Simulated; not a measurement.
Two isomers of C5H8O: A = `CC1C=COC1`, B = `C=CC1(C)CO1`.

Program: an electronic-structure code. Geometries: PBE0-D4/def2-TZVP. ΔE: electronic, gas phase. CCSD(T)/CBS is the MP2 limit (def2-TZVPP, def2-QZVPP) plus CCSD(T) − MP2 in def2-TZVPP, frozen cores. Functionals use def2-TZVPP. One conformer a species, not always the lowest.

Q: Which is lower in electronic energy at CCSD(T)/CBS, and by how much? (Estimate.)

A: The calculation gave: A, by 21.3 kcal/mol.

Q: Give E(B) − E(A) in kcal/mol with MP2/def2-TZVPP, PBE0-D4, CCSD(T)/def2-TZVPP, r2SCAN-D4, CCSD/def2-TZVPP, HF/def2-TZVPP, B2PLYP. (An estimate is asked.)

A: The calculation gave: MP2/def2-TZVPP 21.3, PBE0-D4 22.4, CCSD(T)/def2-TZVPP 21.3, r2SCAN-D4 21.1, CCSD/def2-TZVPP 21.4, HF/def2-TZVPP 21.5, B2PLYP 20.9. None reverses the order clearly.

Largest T1 diagnostic: 0.012.

From PBE to PBE0 (25 % exact exchange), in def2-TZVPP and without D4, E(B) − E(A) moves by +1.6 kcal/mol.

Wall times of runs on species here: CCSD(T)/def2-TZVPP single point (2 runs), 7.9 to 19 min each. They ran on 4 threads of Arm Neoverse V1 or Intel Xeon Platinum 8375C. Shared hosts; development build.
